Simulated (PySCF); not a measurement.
System: CH₂, singlet (an excited state: the ground state is a triplet): symmetric bend, bond length relaxed. Scanned: H-C-H angle. Other coordinates (C-H bond length) were minimised at PBE0/def2-TZVP.

Calculation: CCSD(T) on RHF/cc-pVTZ, 1 core orbital frozen in PySCF.

Scanned values (°): 180, 172, 164, 156, 148, 140, 132, 124, 116, 108, 100, 92, 84, 76, 68, 60.

### Question
Describe the profile: where are the wells and the tops?

### Answer
Lower than their neighbours: 100° (0.0 kJ/mol). Higher than their neighbours: 180° (133.0 kJ/mol, end of the scan), 60° (120.1 kJ/mol, end of the scan). The whole profile spans 133.0 kJ/mol at this level. At 180° the lowest singlet is a degenerate ¹Δg state that needs two configurations of equal weight, so CCSD(T) on one closed-shell RHF determinant is unreliable near linearity, and the height of that top should not be taken as the true barrier to linearity.
